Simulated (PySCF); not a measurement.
**Basis-set dependence of excited states**

Compound: oxalyl fluoride, C₂F₂O₂.
Bonds: O1–C2 (double), C2–F3, C2–C4, C4–O5 (double), C4–F6.

TDDFT with PBE0 (PySCF), vertical singlets, core orbitals frozen in the response, spherical d and f functions. Geometry: PBE0-D3(BJ)/def2-SVP, one conformer, isolated molecule.

Question: How do the low singlets change with the basis? Take 6-31+G*, aug-cc-pVDZ, def2-TZVPD and aug-cc-pVTZ.

Answer: 

```json
{"basis": "6-31+G*", "functions": "108", "diffuse": "yes", "S1 (eV)": "4.32", "S2 (eV)": "5.78", "S3 (eV)": "7.24", "S4 (eV)": "7.93", "S5 (eV)": "7.99", "LUMO (eV)": "-3.36", "α (au)": "28.9"}
{"basis": "aug-cc-pVDZ", "functions": "138", "diffuse": "yes", "S1 (eV)": "4.28", "S2 (eV)": "5.75", "S3 (eV)": "7.23", "S4 (eV)": "7.88", "S5 (eV)": "7.94", "LUMO (eV)": "-3.33", "α (au)": "31.0"}
{"basis": "def2-TZVPD", "functions": "234", "diffuse": "yes", "S1 (eV)": "4.29", "S2 (eV)": "5.76", "S3 (eV)": "7.21", "S4 (eV)": "7.87", "S5 (eV)": "7.94", "LUMO (eV)": "-3.33", "α (au)": "31.5"}
{"basis": "aug-cc-pVTZ", "functions": "276", "diffuse": "yes", "S1 (eV)": "4.29", "S2 (eV)": "5.76", "S3 (eV)": "7.22", "S4 (eV)": "7.87", "S5 (eV)": "7.94", "LUMO (eV)": "-3.33", "α (au)": "31.5"}
```

Against aug-cc-pVTZ the other sets differ by up to 0.03 eV in S1, 0.02 eV in S2, 0.02 eV in S3, 0.06 eV in S4, 0.05 eV in S5. Against aug-cc-pVTZ the polarisability deviates by -8% in 6-31+G*, -2% in aug-cc-pVDZ, 0% in def2-TZVPD.

Wall times with 6 atoms in the input: TDDFT PBE0/6-31+G*, 8.5 s; TDDFT PBE0/aug-cc-pVDZ, 12 s; TDDFT PBE0/def2-TZVPD, 26 s; TDDFT PBE0/aug-cc-pVTZ, 34 s. They ran on one thread of Arm Neoverse V2. Each time covers all that its run computed. The hosts were shared with other jobs.
